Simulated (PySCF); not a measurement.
**From PBE0/pcSseg-2 to wB97X-D/pcSseg-2: the dipole moment of 9 molecules**

Settings: PySCF, density fitting, no solvent, no relativity; the PBE0-D3(BJ)/def2-TZVP geometry of a molecule is the same in every run. Shieldings use GIAOs. Magnitudes of the dipole are compared, for one conformer each. PBE0: 25 % exact exchange; wB97X-D: range-separated exact exchange.

Dipole moment (D):

| molecule | PBE0/pcSseg-2 | wB97X-D/pcSseg-2 |
| --- | --- | --- |
| O=[PH2]O | 2.42 | ? |
| Fc1cncc(F)c1 | 0.92 | 0.94 |
| Fc1ccc(F)nc1 | 2.38 | 2.41 |
| C#CC=O | 2.98 | 2.99 |
| Fc1cccnc1F | 3.43 | 3.48 |
| Fc1ccnc(F)c1 | 2.06 | 2.09 |
| ClC1CC1 | 1.97 | 2.01 |
| C=CCCl | 2.02 | 2.05 |
| Fc1cccc(F)n1 | 3.76 | 3.82 |

**Question.** Predict the missing value of `O=[PH2]O` from the other molecules.

**Answer.** The functional change moves the other 8 molecules by +0.03 D on average (standard deviation 0.02), which puts `O=[PH2]O` at 2.42 + 0.03 = 2.45 D. A straight line through the pairs, y = 1.010x + 0.01, gives 2.45 D. The run gave 2.47 D: the mean change misses by 0.02, the line by 0.02 D.

**Question.** Which of the two rules would one have trusted beforehand?

**Answer.** Leaving out each listed molecule in turn and predicting it from the rest, the mean change misses by 0.014 D on average and the line by 0.011; so the fitted line, and for `O=[PH2]O` it wasn't the closer one.

**Question.** Is the change the same for all, and does it alter the order of the molecules?

**Answer.** Among the 8 molecules with both values given it runs from +0.01 D for `C#CC=O` to +0.06 D for `Fc1cccc(F)n1`; `O=[PH2]O` moves by +0.05 D, inside this range. The change is of one sign for all of them. No pair among the 8 changes order.

Neither level serves as a reference here, and other classes of molecule may behave otherwise.

Wall times with 6 to 11 atoms in the input: PBE0/pcSseg-2 NMR shielding (9 runs), 6.1 to 85 s each; wB97X-D/pcSseg-2 NMR shielding (9 runs), 6.6 s to 1.8 min each. They ran on one thread of various AMD EPYC, Arm Neoverse and Intel Xeon processors. The times give a sense of scale, and aren't a controlled comparison. The hosts were shared with other jobs, which can slow a run.
